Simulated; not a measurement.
A run for the program: U-wB97X-V/cc-pVTZ on CF4 (SMILES FC(F)(F)F), a point of a bond scan (R = 4.243 Å).

Input:
```yaml
crystal:
  periodic: [false, false, false]
  atoms:
    - {symbol: F, position_ang: [-0.16281520, -3.31412442, -2.64492858]}
    - {symbol: C, position_ang: [0.00000000, 0.00000000, -0.00000000]}
    - {symbol: F, position_ang: [-0.13658898, 1.12376048, -0.69055263]}
    - {symbol: F, position_ang: [-0.97996452, -0.09483379, 0.88827541]}
    - {symbol: F, position_ang: [1.16743325, 0.00673719, 0.62881741]}
basis:
  gaussian:
    orbitals: cc-pVTZ
hamiltonian:
  xc: {name: wB97X-V}
magnetization: {spin_polarized: true, initial_magnetization: 0}
```

Program output:

```
WARN dft: RAYON_NUM_THREADS=2 ignored (pool sized by the plan → 2); use --threads N
Functional definition: wB97X-V
integrals: 0.06 GiB planned
748 factors; their error is unknown
integrals: 0.10 GiB planned
147 factors; integrals over basis functions are off by at most 1.5e-5 eV
mean field: 0.84 GiB planned
mean field evaluation 1: about -11885.9092 eV, gradient 5.0e1 eV
mean field evaluation 2: about -11432.0354 eV, gradient 1.8e2 eV
mean field evaluation 4: about -11893.0921 eV, gradient 1.7e1 eV
mean field evaluation 8: about -11893.0923 eV, gradient 1.7e1 eV
mean field evaluation 16: about -11897.9500 eV, gradient 1.0e1 eV
mean field evaluation 32: about -11899.7735 eV, gradient 9.1e-1 eV
mean field evaluation 64: about -11432.9512 eV, gradient 1.8e2 eV
mean field evaluation 96: about -11899.7801 eV, gradient 5.6e-2 eV
mean field evaluation 128: about -11899.7783 eV, gradient 2.4e-2 eV
mean field -11899.78007310 eV, -437.3088517259 hartree, gradient 1.2e-6 eV, S^2 1.003117; 9 other end points of the search recorded, 0 dependent functions left out
reference -11899.78007243 eV, -437.3088517011 hartree; 21, 21 occupied and 129, 129 virtual orbitals, 748 factors
Total energy: -11899.78007243 eV, -437.3088517011 hartree
```

The calculation finished and met its thresholds. Its determinant has ⟨S²⟩ = 1.00, a mixture of spin states.

Cost: about 4 core-minutes (a rough figure).
